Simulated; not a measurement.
Input:

Input:
```yaml
crystal:
  periodic: [false, false, false]
  atoms:
    - {symbol: C, position_ang: [-1.09700735, 0.02218577, -0.07657521]}
    - {symbol: C, position_ang: [0.33441975, 0.08650174, -0.42881282]}
    - {symbol: N, position_ang: [1.27777891, -0.09409640, 0.42009836]}
    - {symbol: H, position_ang: [-1.59949817, -0.77086170, -0.63461098]}
    - {symbol: H, position_ang: [-1.18011220, -0.19946646, 1.00036048]}
    - {symbol: H, position_ang: [-1.58931638, 0.97687793, -0.27410985]}
basis:
  gaussian:
    orbitals: def2-TZVP
hamiltonian:
  xc: b3lyp
  dispersion: d3bj
magnetization: {spin_polarized: true, initial_magnetization: 2}
phonons: {temperatures: {t_min: 298.15, t_max: 298.15, t_step: 100}}
```

Q: Which total energy does the run end on?

A: -132.64703 Eh (B3LYP-D3(BJ)/def2-TZVP), for triplet acetonitrile at its bent minimum (unrestricted, ⟨S²⟩ = 2.004). This is an excited state; the ground state is a closed-shell singlet with a linear C–C–N backbone. The basis has 111 functions.
